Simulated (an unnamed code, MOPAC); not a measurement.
Molecule: NO (charge 0, doublet). SMILES: O=[N]
Geometry from a B3LYP-D3(BJ)/def2-TZVP (unnamed code) optimisation:
```xyz
2

N      0.0000     0.0000    -0.6106
O      0.0000     0.0000     0.5343
```
Charge 0, spin multiplicity 2.

Wanted: vertical ionisation energy to the singlet, in eV. Set-up: each state is the SCF solution reached for its charge and spin; no spin-orbit coupling; non-relativistic; open shells spin-unrestricted; six Cartesian d functions in 6-31G* and its kin unless marked 5d. Ab initio and DFT rows: single points at B3LYP-D3(BJ) geometries (unnamed code). Semi-empirical rows: differences of heats of formation at the shared geometry for vertical values.

```tsv
species	coefficient	E at B3LYP/6-31G* (unnamed code), Eh	E at wB97X-V/def2-TZVPD (unnamed code), Eh	heat of formation at AM1 (MOPAC), kcal/mol
charge 1, singlet	+1	-129.51641	-129.53852	239.63
charge 0, doublet	-1	-129.88776	-129.90576	2.44
```

Measured values: CCCBDB table in ASE; they hold spin-orbit and core effects.  Value to compare with, the measured adiabatic ionisation energy: 9.26 eV. The bond shortens on ionisation, so a vertical value should lie above it, and the difference is not the method's error alone. 1 Eh = 27.2114 eV and 1 eV = 23.0605 kcal/mol.

Problem. Work the quantity out at each level, and compare with the measured value.

Solution. 
- B3LYP/6-31G*: the sum of coefficient times E is 0.37135 Eh, or 10.105 eV. Result: 10.10 eV. It lies 0.84 eV above the measured adiabatic value.
- wB97X-V/def2-TZVPD: the sum of coefficient times E is 0.36724 Eh, or 9.993 eV. Result: 9.99 eV. It lies 0.73 eV above the measured adiabatic value.
- AM1: the sum of coefficient times heat of formation is 237.19 kcal/mol, or 10.29 eV. It lies 1.03 eV above the measured adiabatic value. Each difference includes the relaxation energy of the cation.
